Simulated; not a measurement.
Input:

```yaml
crystal:
  periodic: [false, false, false]
  atoms:
    - { symbol: B, position_ang: [-0.049831, 0.001036, -0.110836] }
    - { symbol: H, position_ang: [-0.223935, 0.042757, 1.159282] }
    - { symbol: C, position_ang: [1.391047, 0.032921, -0.650997] }
    - { symbol: H, position_ang: [1.68833, -1.039564, -0.669166] }
    - { symbol: H, position_ang: [1.479391, 0.397205, -1.686972] }
    - { symbol: H, position_ang: [2.11254, 0.538002, 0.0083] }
    - { symbol: H, position_ang: [-1.073489, -0.124083, -0.735292] }
    - { symbol: Cl, position_ang: [0.150548, 0.151629, 2.884884] }
magnetization:
  spin_polarized: true
  initial_magnetization: 1
basis:
  gaussian: { orbitals: def2-SVP }
hamiltonian:
  xc: b3lyp
  dispersion: d4
md:
  timestep: 0.5
  n_steps: 200
  ensemble: nve
  temperature: 100.0
  initial_velocities: maxwell_boltzmann
  seed: 10608
```

Launched with:

```bash
$ dft run input.yaml --threads 2 --pin off --max-ram 3072MiB --backend cpu --events-out ev --progress --plain --runs-dir out
```

Hardware: 2 threads of Arm Neoverse N1, on a shared host.

Task: Roughly how long does this run take, and how much memory?

Result: 9.8 min, with a peak of 0.16 GiB, for 201 ionic steps.
